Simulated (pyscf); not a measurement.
A first-order saddle from PySCF, ωB97X-D3(BJ)/def2-SVP:

```xyz
10

C     -1.9744     0.4606     0.6613
Zn    -0.1912    -0.6679     0.0011
O      1.2067    -1.7671     0.2160
H     -2.0827    -0.5695     0.2194
H     -2.5261     0.4143     1.6121
H     -0.9502     0.8349     0.9331
H      1.6929    -1.9318    -0.5992
O     -0.8147     0.4873    -1.5797
H     -1.5807     0.8464    -0.9377
H     -0.3095     1.2450    -1.8988
```
Charge 0, spin multiplicity 1.

Surface: singlet, charge 0. Lowest wavenumbers (cm⁻¹): 646i, 115, 123, 202, 277.

Task: Name the species on either side of this saddle.

Result: H₃C–Zn–OH (SMILES [CH3][Zn][OH]) + H₂O (SMILES O) ⇌ CH₄ (SMILES C) + HO–Zn–OH (SMILES [OH][Zn][OH]), a four-centre exchange read from left to right: C–Zn, H–O broken and C–H, O–Zn formed. At ωB97M-D3(BJ)/def2-TZVP it lies +2.04 eV from the left side and +2.52 eV from the right (each side as separated species at their lowest minima found). On the reactant side the descent ends in an adduct with a O–Zn contact, 0.55 eV under the separated species and 2.60 eV under the saddle at ωB97X-D3(BJ)/def2-TZVP. What is counted as formed (O–Zn) is already present as a longer contact in the reactant adduct; forming that adduct is a step of its own. In this saddle the methyl group is turned unfavourably, with a C–H bond rather than its open side towards zinc. A lower saddle with the methyl facing zinc and the incoming hydrogen is likely, so these heights are not to be taken as the reaction's lowest barrier. Elements up to Kr have no core potential and no relativistic terms here.
